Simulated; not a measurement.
# NaS (charge +1): composite energy at a relaxed geometry from a Python script

Computed with an electronic-structure code, driven from Python. The levels of theory stand in the script.

**1. The structure**

Bond lengths: Na1–S2 2.660 Å.

nas.xyz, read by the script:

```xyz
2

Na    0.00000    0.00000    0.00000
S     0.00000    0.00000    2.66000
```

**2. The script**

Input file nas_composite.py:

```python
"""Relax NaS(+) cheaply, then refine its energy."""

import itertools

import dft as az
from ase.data import atomic_numbers, covalent_radii
import numpy as np

molecule = az.Crystal.molecule_from_extxyz("nas.xyz")

calculation = molecule.calculation()
calculation = calculation.basis(gaussian="def2-SVP").functional("r2scan")
calculation = calculation.charge(1).spin("collinear", total=2)
symbols = [site.symbol for site in molecule.cartesian_sites]
start = np.array([site.position_ang for site in molecule.cartesian_sites], dtype=float)
summary = calculation.relax(force_tolerance=0.01).run().report
end = np.array(summary["positions_ang"])
# pairs closer than 1.2 times the sum of covalent radii, before or after
radius = [covalent_radii[atomic_numbers[s]] for s in symbols]
span = lambda where, i, j: np.linalg.norm(where[i] - where[j])
bonded = [(i, j) for i, j in itertools.combinations(range(len(symbols)), 2) if min(span(start, i, j), span(end, i, j)) < 1.2 * (radius[i] + radius[j])]
print("pair        before    after (A)")
for i, j in bonded:
    print(f"{symbols[i]}{i}-{symbols[j]}{j}".ljust(10), f"{span(start, i, j):8.4f} {span(end, i, j):8.4f}")

minimum = az.Crystal.molecule()
for symbol, place in zip(symbols, end):
    minimum = minimum.atom(symbol, place.tolist())
at_minimum = minimum.calculation().charge(1).spin("collinear", total=2)
# MP2 carried to the larger basis, plus the small-basis difference CCSD(T) - MP2
level = lambda method, basis: at_minimum.basis(gaussian=basis).correlation(method).run().report
small, large, cluster = level("mp2", "cc-pVDZ"), level("mp2", "cc-pVTZ"), level("ccsd_t", "cc-pVDZ")
corr = lambda each: (each["free_energy_ev"] - each["reference_energy_ev"]) / 27.211386246
mp2_limit = (27 * corr(large) - 8 * corr(small)) / 19
pieces = {"HF / cc-pVTZ": large["reference_energy_ev"] / 27.211386246, "MP2 correlation, DZ-TZ limit": mp2_limit, "CCSD(T) - MP2 / cc-pVDZ": corr(cluster) - corr(small)}
for name, value in pieces.items():
    print(f"{name:32s} {value:14.6f} Ha")
print(f"{'sum':32s} {sum(pieces.values()):14.6f} Ha")
print("T1 diagnostic", round(cluster["correlation"]["coupled_cluster"]["t1_diagnostic"], 4))
```

**3. The input behind the calls**

The engine receives this input (first run):

```yaml
crystal:
  periodic: [false, false, false]
  atoms:
    - { symbol: Na, position_ang: [0.0, 0.0, 0.0] }
    - { symbol: S, position_ang: [0.0, 0.0, 2.66] }
basis:
  gaussian:
    orbitals: def2-SVP
hamiltonian:
  xc: r2scan
magnetization:
  spin_polarized: true
  initial_magnetization: 2.0
total_charge: 1.0
relax:
  f_tol: 0.01
```

**4. Launch**

The run is started by

```sh
> python nas_composite.py
```

Q: Estimate wall time and peak memory on 1 thread of Arm Neoverse V2, shared host.

About 18 s, with a peak of 0.21 GiB.
